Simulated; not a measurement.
**Molecular dynamics of CHNaS**

input.yaml

```yaml
crystal:
  periodic: [false, false, false]
  atoms:
    - { symbol: Na, position_ang: [1.23072, -0.135693, 1.506866] }
    - { symbol: C, position_ang: [-0.194303, -0.387737, -0.24743] }
    - { symbol: S, position_ang: [-0.18479, 1.281118, -0.195965] }
    - { symbol: H, position_ang: [-0.851617, -0.757678, -1.063472] }
basis:
  gaussian: { orbitals: def2-SVP }
hamiltonian:
  xc: pbe0
  dispersion: d4
md:
  timestep: 0.5
  n_steps: 100
  ensemble: nvt_langevin
  temperature: 500.0
  initial_velocities: maxwell_boltzmann
  seed: 527611
  friction: 0.001
scf:
  lower_state_search: "off"
```

Launched with:

```bash
$ dft run input.yaml --threads 1 --pin off --max-ram 2048MiB --backend cpu --events-out ev --progress --plain --runs-dir out
```

It starts from a relaxed structure.

Output, in part (step lines, the closing report, with atoms numbered from 0):

```
md step     0: t =     0.00 fs  T =   375.0 K  F+E_penalty+E_count = -16289.82635494 eV  E_kin = 0.193890 eV  (14 SCF iters)
[... lines left out ...]
Total energy: -16289.78101301 eV, -598.6384106179 hartree
Atom 0 at     1.212944     0.068215     1.667034 Å, force    -0.178425     0.046347    -0.197923 eV/Å
Atom 1 at    -0.054304    -0.490863    -0.170967 Å, force    -0.313040    -0.672829    -0.801947 eV/Å
Atom 2 at    -0.220862     1.156914    -0.362682 Å, force     0.046639    -0.122103     0.079398 eV/Å
Atom 3 at    -0.548119    -1.092650    -1.029047 Å, force     0.444826     0.748586     0.920472 eV/Å
Dipole moment:     0.785570    -0.088660     1.099421 e Å
```

The steps, from the saved trajectory:

```json
{"time (fs)": "0.0", "T (K)": "375", "potential energy less start (eV)": "0.000"}
{"time (fs)": "1.5", "T (K)": "298", "potential energy less start (eV)": "0.048"}
{"time (fs)": "3.0", "T (K)": "191", "potential energy less start (eV)": "0.100"}
{"time (fs)": "4.5", "T (K)": "229", "potential energy less start (eV)": "0.072"}
{"time (fs)": "6.0", "T (K)": "333", "potential energy less start (eV)": "0.017"}
{"time (fs)": "7.5", "T (K)": "267", "potential energy less start (eV)": "0.053"}
{"time (fs)": "9.0", "T (K)": "163", "potential energy less start (eV)": "0.104"}
{"time (fs)": "10.5", "T (K)": "280", "potential energy less start (eV)": "0.037"}
{"time (fs)": "12.0", "T (K)": "305", "potential energy less start (eV)": "0.023"}
{"time (fs)": "13.5", "T (K)": "189", "potential energy less start (eV)": "0.080"}
{"time (fs)": "15.0", "T (K)": "180", "potential energy less start (eV)": "0.093"}
{"time (fs)": "16.5", "T (K)": "283", "potential energy less start (eV)": "0.041"}
{"time (fs)": "18.0", "T (K)": "318", "potential energy less start (eV)": "0.015"}
{"time (fs)": "19.5", "T (K)": "196", "potential energy less start (eV)": "0.079"}
{"time (fs)": "21.0", "T (K)": "199", "potential energy less start (eV)": "0.083"}
{"time (fs)": "22.5", "T (K)": "317", "potential energy less start (eV)": "0.021"}
{"time (fs)": "24.0", "T (K)": "262", "potential energy less start (eV)": "0.041"}
{"time (fs)": "25.5", "T (K)": "176", "potential energy less start (eV)": "0.082"}
{"time (fs)": "27.0", "T (K)": "208", "potential energy less start (eV)": "0.060"}
{"time (fs)": "28.5", "T (K)": "309", "potential energy less start (eV)": "0.010"}
{"time (fs)": "30.0", "T (K)": "261", "potential energy less start (eV)": "0.030"}
{"time (fs)": "31.5", "T (K)": "167", "potential energy less start (eV)": "0.075"}
{"time (fs)": "33.0", "T (K)": "254", "potential energy less start (eV)": "0.028"}
{"time (fs)": "34.5", "T (K)": "281", "potential energy less start (eV)": "0.016"}
{"time (fs)": "36.0", "T (K)": "180", "potential energy less start (eV)": "0.066"}
{"time (fs)": "37.5", "T (K)": "148", "potential energy less start (eV)": "0.081"}
{"time (fs)": "39.0", "T (K)": "238", "potential energy less start (eV)": "0.037"}
{"time (fs)": "40.5", "T (K)": "273", "potential energy less start (eV)": "0.022"}
{"time (fs)": "42.0", "T (K)": "170", "potential energy less start (eV)": "0.087"}
{"time (fs)": "43.5", "T (K)": "205", "potential energy less start (eV)": "0.069"}
{"time (fs)": "45.0", "T (K)": "313", "potential energy less start (eV)": "0.012"}
{"time (fs)": "46.5", "T (K)": "231", "potential energy less start (eV)": "0.052"}
{"time (fs)": "48.0", "T (K)": "141", "potential energy less start (eV)": "0.096"}
{"time (fs)": "49.5", "T (K)": "204", "potential energy less start (eV)": "0.066"}
```

All steps were run. The mean temperature of the second half is 56 % below the set value. A run of 0.05 ps of so small a system gives no equilibrium averages.

The same pairs are bonded in the first frame and the last. Pairs count as bonded within 1.25 times the sum of covalent radii (0.12 Å more for H–H).

Last frame:

```xyz
4
Properties=species:S:1:pos:R:3
Na 1.213 0.068 1.667
C -0.054 -0.491 -0.171
S -0.221 1.157 -0.363
H -0.548 -1.093 -1.029
```

The run took 97 s on 1 thread of Arm Neoverse V1, on a shared host, peak memory 0.088 GiB.
